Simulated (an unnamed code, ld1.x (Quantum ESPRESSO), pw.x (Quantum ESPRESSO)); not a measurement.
# Equation-of-state test of one PAW potential (rubidium (Rb))

ld1.x (Quantum ESPRESSO) 7.5 input, shortened:

```
&input
   title='Rb', zed=37., rel=1, dft='PBE', iswitch=3,
   config='[Kr] 4d-2 5s1 5p0'
 /
 &inputp
   pseudotype=3, lpaw=.true., tm=.true., lloc=-1, rcloc=2.10,
   nlcc=.true., new_core_ps=.true.,
   which_augfun='PSQ', rmatch_augfun_nc=.true.
 /
6
4S  1  0   2.00   0.00  2.60  2.75  0.0
5S  2  0   1.00   0.00  2.60  2.75  0.0
4P  2  1   6.00   0.00  2.35  2.60  0.0
5P  3  1   0.00   0.00  2.35  2.60  0.0
4D  3  2  -2.00   0.45  2.05  2.75  0.0
4D  3  2  -2.00   2.05  2.05  2.75  0.0
 &test
   configts(1)='4s2 4p6 5s1 5p0'
 /
```

Atomic tests: configuration tests: test run stopped at test 5 of 5 (negative rho); lowest eigenvalue of the overlap operator: -2.72 (d channel); it is negative, so in a basis up to 400 Ry S is not positive definite; density cutoff estimated by the generator: 97 Ry.

Crystal test: bcc Rb in pw.x 7.5, no spin, 8³ k-points, Fermi–Dirac smearing 0.01 Ry, cutoffs 40/320 Ry. The lattice is a test structure that the element need not adopt, and mesh and smearing are coarse.

pw.x input:

```
&control
  calculation='scf', prefix='x', pseudo_dir='./', outdir='./tmp', tstress=.true., disk_io='none'
/
&system
  ibrav=0, nat=1, ntyp=1, ecutwfc=40, ecutrho=320, nbnd=12,
  occupations='smearing', smearing='fd', degauss=0.01
/
&electrons
  conv_thr=1e-09, mixing_beta=0.4, electron_maxstep=70
/
ATOMIC_SPECIES
Rb 1.0 Rb.UPF
CELL_PARAMETERS angstrom
  -2.84181503 2.84181503 2.84181503
  2.84181503 -2.84181503 2.84181503
  2.84181503 2.84181503 -2.84181503
ATOMIC_POSITIONS crystal
Rb 0.0000 0.0000 0.0000
K_POINTS automatic
8 8 8 0 0 0
```

```bash
pw.x < Rb.scf.in > Rb.scf.out
```

Task: How does the run end?

Result: Failed (cdiaghg: S matrix not positive definite). The atomic test gives a lowest overlap eigenvalue of -2.72 in the d channel. The ghost test of this file was not conclusive. Its overlap operator is not positive definite. Atomic configuration tests: test run stopped at test 5 of 5 (negative rho). The log shows:

```
Message from routine setup:
     using ibrav=0 with symmetry is DISCOURAGED, use correct ibrav instead
     lattice parameter (alat)  =       9.3015  a.u.
     unit-cell volume          =     619.5039 (a.u.)^3
     number of electrons       =         9.00
     number of Kohn-Sham states=           12
     kinetic-energy cutoff     =      40.0000  Ry
     charge density cutoff     =     320.0000  Ry
     scf convergence threshold =      1.0E-09
     Exchange-correlation= SLA  PW   PBX  PBC
     number of k points=    29  Fermi-Dirac smearing, width (Ry)=  0.0100
     iteration #  1     ecut=    40.00 Ry     beta= 0.40
     Error in routine cdiaghg (34):
     S matrix not positive definite
```
